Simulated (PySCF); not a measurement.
These are PySCF 2.14.0 with PBE-D3(BJ)/def2-TZVP // B3LYP-D3(BJ)/def2-TZVP values and carry that method's errors. Isolated molecules, 0 K electronic values unless said otherwise. Excitations are Tamm–Dancoff values on a coarser integration grid. The basis has no diffuse functions, so Rydberg states are missing or too high.

Reference species (SMILES): `FC(F)(F)F` (neutral, multiplicity 1).

```yaml
HOMO: -10.33 eV
brightest of the four lowest singlets (TDA): 13.38 eV
S1 oscillator strength: 0.000
S1 excitation (TDA): 12.10 eV
```

Changed species: `FC(F)F` (1 of 4 F replaced by H; the reference has 0 of 4 F replaced by H).

Problem. Give the shifts of the HOMO, brightest of the four lowest singlets (TDA), S1 oscillator strength and S1 excitation (TDA).

Solution. the HOMO rises by 0.87 eV, to -9.46 eV; the brightest of the four lowest singlets (TDA) drops by 2.41 eV, to 10.97 eV; the S1 oscillator strength hardly moves; the S1 excitation (TDA) falls by 1.24 eV, to 10.86 eV.
